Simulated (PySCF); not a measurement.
From results back to the method.

Compound: C₂H₃N₃.
Atom-mapped SMILES: `[cH:1]1[cH:2][nH:3][n:4][n:5]1` (hydrogens: H6 on C1; H7 on C2; H8 on N3)

The closed-shell ground state was solved 3 times with PySCF (density fitting, gas phase), always in the pcSseg-2 basis (222 functions), with these functionals: KT3, PBE0 and wB97X-D. Geometry: PBE0-D3(BJ)/def2-TZVP; no solvent, vibrations or thermal averaging.

```csv
row,total energy (Eh),HOMO (eV),LUMO (eV),dipole (D)
P,-242.2336,-9.63,1.64,4.55
Q,-242.0461,-7.80,-0.19,4.48
R,-246.0182,-6.54,-1.17,4.23
```

Problem. Which functional belongs to which row?

Solution. P = wB97X-D, Q = PBE0, R = KT3. By rising HOMO–LUMO gap: KT3 (GGA) 5.37 eV; PBE0 (global hybrid, 25 % exact exchange) 7.61 eV; wB97X-D (range-separated hybrid) 11.27 eV. Total energies of different functionals aren't bounds to one another; each is stationary for its own functional.

wB97X-D is run here without its empirical dispersion term; that term would change no orbital, density or response property at a fixed geometry.

Wall time of the runs with 8 atoms in the input: PBE0/pcSseg-2 NMR shielding, 30 s; wB97X-D/pcSseg-2 NMR shielding, 35 s; KT3/pcSseg-2 NMR shielding, 37 s. They ran on one thread of Arm Neoverse N1. Each time covers all that its run computed. The hosts were shared with other jobs, which can slow a run.
